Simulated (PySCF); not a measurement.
Species: C5H10O (charge +1 and doublet state).
Atom-mapped SMILES: `[CH2+:1][C:2]([CH3:3])[O:4][CH2:5][CH3:6]` (hydrogens: H7, H8 on C1; H9, H10, H11 on C3; H12, H13 on C5; H14, H15, H16 on C6)

Cartesian coordinates in Å at the GFN2-xTB level; atoms count from 1:
```xyz
16
C5H10O angstrom
C     -1.913    1.357   -0.678
C     -1.099    0.314   -0.284
C     -1.603   -1.059   -0.071
O      0.167    0.612   -0.107
C      1.127   -0.334    0.294
C      2.483    0.321    0.407
H     -1.499    2.343   -0.821
H     -2.965    1.214   -0.850
H     -2.670   -1.123   -0.262
H     -1.084   -1.767   -0.722
H     -1.408   -1.387    0.954
H      1.154   -1.165   -0.432
H      0.829   -0.781    1.257
H      2.791    0.744   -0.548
H      2.463    1.132    1.133
H      3.220   -0.412    0.720
```

The hyperfine couplings belong to this conformer and change with its torsions.

Level of theory: PySCF, UKS B3LYP, pcH-1 on C H O, non-relativistic, mean-field spin-orbit, GIAO. Isolated species at its GFN2-xTB geometry (one conformer only). A GFN2-xTB geometry isn't a minimum of the functional, and hyperfine couplings can be far from their values at a DFT geometry, by a factor of two or more for some ions and for spin on atoms past the first row. No stability test was run, so a lower SCF solution isn't excluded.

(1) Break the g tensor into its mass correction, gauge correction and orbital-Zeeman/spin–orbit terms.

(2) What are the electron Larmor frequencies g μB B/h along the three axes at 340 mT?

(3) At 9.7 GHz, how far is the centre of the isotropic spectrum from where a free electron (g = 2.002319) resonates?

(4) In a frozen sample, at which fields do the three g values resonate at 9.5, 34, 94 and 263 GHz (hyperfine left aside), and which band first spreads them over more than twice a line width of 0.5 mT?

Results:

(1) 
```csv
Δg (ppm),1,2,3
relativistic mass correction,-189,-189,-189
gauge correction,-3,39,38
orbital Zeeman/spin–orbit,-1,1528,3651
total,-194,1378,3499
```

So g = 2.00213, 2.00370, 2.00582 and g_iso = 2.00388; the tensor is rhombic: the two nearest values differ by 43 % of g3 − g1. Axes: g2 points within 7° of the C1–H7 bond.

(2) 9.5276, 9.5350, 9.5451 GHz for g1, g2 and g3, a range of 17.6 MHz.

(3) B = hν/(g μB) with μB/h = 13.99624 MHz/mT gives 346.12 mT for the free electron and 345.85 mT at g_iso, 0.27 mT lower.

(4) 
```tsv
band	GHz	B(g3) mT	B(g2) mT	B(g1) mT	spread mT
X	9.5	338.39	338.75	339.02	0.62
Q	34.0	1211.09	1212.37	1213.32	2.23
W	94.0	3348.30	3351.85	3354.48	6.18
J	263.0	9368.12	9378.04	9385.40	17.28
```

The spread grows in proportion to the frequency. Q band is the first where it exceeds 1.0 mT.

Largest spin populations (Mulliken): C1 (+0.71) and O4 (+0.24). The angles at C1 add up to 360.0°, so it is planar; its axial dipolar tensor and the negative couplings of its protons fit spin in a p orbital normal to that plane.

The HOMO–LUMO gaps are 6.87 eV among the α and 3.87 eV among the β orbitals.

The SMILES draws the unpaired electron on C2; the largest computed Mulliken spin population is on C1 (0.71 against 0.05).

The PySCF run behind this (16 atoms in its input) needed 53 s on one thread of Arm Neoverse V2, with a peak memory of 0.98 GiB. The host was shared with other jobs.
